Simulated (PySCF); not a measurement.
Homolysis of 2-hexyne, bond by bond

Parent: `CC#CCCC` (C6H10). Numbering: `[CH3:1][C:2]#[C:3][CH2:4][CH2:5][CH3:6]`

Energies: B3LYP-D3(BJ)/def2-TZVP (PySCF, density fitting, integration grid level 2) on GFN2-xTB structures. Thermal corrections: GFN2-xTB frequencies, unscaled, ideal gas at 298.15 K and 1 bar, quasi-RRHO entropy.

```csv
bond,r / Å,radicals,BDE(298 K) / kJ/mol,BDFE / kJ/mol,D₀ / kJ/mol,Dₑ / kJ/mol
C4–C5,1.533,[CH2]C#CC + [CH2]C,289,228,282,316
C4–H,1.095,CC#C[CH]CC + H•,351,312,344,381
C5–C6,1.523,[CH2]CC#CC + CH3•,357,302,348,388
C1–H,1.090,[CH2]C#CCCC + H•,361,325,355,392
C5–H,1.092,CC#CC[CH]C + H•,407,365,398,440
C6–H,1.088,[CH2]CCC#CC + H•,417,378,410,450
```

Homolysis to relaxed radicals in the gas phase; the table need not hold every single bond outside rings.

Weakest of these: C4–C5 (289 kJ/mol); highest value: C6–H (417 kJ/mol).

Known limits: the order of C4–H and C5–C6, of C5–C6 and C1–H, of C5–H and C6–H is undecided: the gaps lie inside the method's error (some 20 kJ/mol, one structure a species); radicals beside a multiple bond are drawn in one resonance form, and their spin spreads.

Time and hardware: the PySCF run behind this (16 atoms in its input) needed 7.8 min (wall time) on one thread of Intel Xeon at 2.5 GHz, with a peak memory of 0.72 GiB. The host was shared with other jobs, which can slow a run.
